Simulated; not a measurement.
Born–Oppenheimer molecular dynamics of FH5SSi (8 atoms, charge 0, multiplicity 1). It starts at the highest image of a converged band, a first-order saddle point between two minima.

All numbers below come from RKS PBE0/def2-SVP.

```json
{
  "ensemble": "NVE (velocity Verlet)",
  "time step": "0.5 fs",
  "steps asked": "200",
  "starting velocities drawn for": "100 K",
  "seed": "4545"
}
```

Frames 2.5 fs apart, positions in Å.

Velocities at 60 fs (Å/ps):

```
Si 12.22 0.52 -4.15
F 10.88 -1.27 2.58
H 10.23 28.36 -0.23
H -15.69 -33.85 -9.63
H 35.34 1.39 -15.72
S -16.55 0.53 4.24
H -14.76 -2.81 8.85
H -34.36 -0.42 -51.06
```

```xyz
8
Properties=species:S:1:pos:R:3 time_fs=60 energy_less_start_eV=-1.192 T=1637
Si 0.128 0.087 -0.121
F 0.049 0.113 1.582
H 1.520 0.243 -0.640
H -0.717 1.121 -0.774
H -0.407 -1.280 -0.413
S -2.884 -0.041 0.801
H -2.970 -1.383 0.856
H -3.828 0.167 1.731
8
Properties=species:S:1:pos:R:3 time_fs=62.5 energy_less_start_eV=-1.162 T=1598
Si 0.158 0.088 -0.129
F 0.077 0.110 1.585
H 1.546 0.314 -0.631
H -0.754 1.042 -0.793
H -0.315 -1.276 -0.460
S -2.925 -0.040 0.811
H -3.009 -1.389 0.881
H -3.929 0.167 1.619
8
Properties=species:S:1:pos:R:3 time_fs=65 energy_less_start_eV=-1.215 T=1667
Si 0.188 0.088 -0.132
F 0.107 0.109 1.580
H 1.574 0.384 -0.606
H -0.789 0.981 -0.804
H -0.218 -1.282 -0.517
S -2.966 -0.039 0.820
H -3.053 -1.387 0.912
H -4.080 0.171 1.551
8
Properties=species:S:1:pos:R:3 time_fs=67.5 energy_less_start_eV=-1.230 T=1686
Si 0.217 0.087 -0.132
F 0.138 0.108 1.567
H 1.599 0.455 -0.566
H -0.815 0.939 -0.801
H -0.115 -1.303 -0.577
S -3.007 -0.039 0.828
H -3.100 -1.377 0.946
H -4.231 0.171 1.486
8
Properties=species:S:1:pos:R:3 time_fs=70 energy_less_start_eV=-1.300 T=1776
Si 0.246 0.086 -0.127
F 0.170 0.108 1.547
H 1.619 0.528 -0.516
H -0.826 0.908 -0.780
H -0.003 -1.322 -0.628
S -3.050 -0.038 0.837
H -3.148 -1.371 0.983
H -4.319 0.158 1.389
8
Properties=species:S:1:pos:R:3 time_fs=72.5 energy_less_start_eV=-1.378 T=1877
Si 0.274 0.084 -0.121
F 0.201 0.107 1.522
H 1.632 0.602 -0.463
H -0.818 0.885 -0.741
H 0.118 -1.325 -0.661
S -3.096 -0.037 0.847
H -3.196 -1.372 1.021
H -4.352 0.139 1.267
8
Properties=species:S:1:pos:R:3 time_fs=75 energy_less_start_eV=-1.366 T=1861
Si 0.303 0.081 -0.114
F 0.233 0.107 1.495
H 1.640 0.677 -0.415
H -0.801 0.871 -0.693
H 0.243 -1.311 -0.673
S -3.141 -0.036 0.858
H -3.240 -1.373 1.059
H -4.404 0.125 1.150
8
Properties=species:S:1:pos:R:3 time_fs=77.5 energy_less_start_eV=-1.348 T=1838
Si 0.333 0.078 -0.109
F 0.264 0.106 1.469
H 1.642 0.750 -0.379
H -0.788 0.865 -0.648
H 0.366 -1.291 -0.669
S -3.185 -0.036 0.868
H -3.279 -1.366 1.095
H -4.518 0.125 1.046
8
Properties=species:S:1:pos:R:3 time_fs=80 energy_less_start_eV=-1.239 T=1698
Si 0.365 0.077 -0.106
F 0.293 0.103 1.449
H 1.640 0.820 -0.361
H -0.785 0.863 -0.614
H 0.482 -1.285 -0.660
S -3.230 -0.036 0.878
H -3.316 -1.355 1.132
H -4.627 0.126 0.942
8
Properties=species:S:1:pos:R:3 time_fs=82.5 energy_less_start_eV=-1.221 T=1675
Si 0.398 0.077 -0.109
F 0.321 0.100 1.438
H 1.635 0.884 -0.366
H -0.786 0.851 -0.595
H 0.585 -1.296 -0.652
S -3.277 -0.036 0.888
H -3.354 -1.349 1.171
H -4.662 0.117 0.834
8
Properties=species:S:1:pos:R:3 time_fs=85 energy_less_start_eV=-1.272 T=1740
Si 0.433 0.081 -0.117
F 0.348 0.095 1.437
H 1.629 0.939 -0.394
H -0.782 0.819 -0.592
H 0.674 -1.309 -0.642
S -3.325 -0.035 0.898
H -3.398 -1.348 1.212
H -4.639 0.096 0.727
8
Properties=species:S:1:pos:R:3 time_fs=87.5 energy_less_start_eV=-1.331 T=1816
Si 0.470 0.085 -0.131
F 0.374 0.088 1.445
H 1.623 0.985 -0.440
H -0.771 0.761 -0.604
H 0.745 -1.309 -0.629
S -3.373 -0.035 0.908
H -3.448 -1.342 1.253
H -4.643 0.071 0.616
```

Of the whole run (100 fs, mean temperature of the second half 1748 K): The conserved energy stayed within 0.06 meV per atom of its start (net change 0.04 meV per atom), so the integration is sound. The kinetic energy rose, since the run started high on the potential surface and went downhill. It ends in pieces (FH3Si + H2S), so much of that is their flight and rotation, not heat. A run of 0.1 ps of so small a system gives no equilibrium averages. The orbitals stay closed-shell, which can raise the energy where a bond breaks towards radicals; this wasn't checked here.

Time of the run: 12 min on 1 thread of Arm Neoverse N1, on a shared host, peak memory 0.16 GiB.
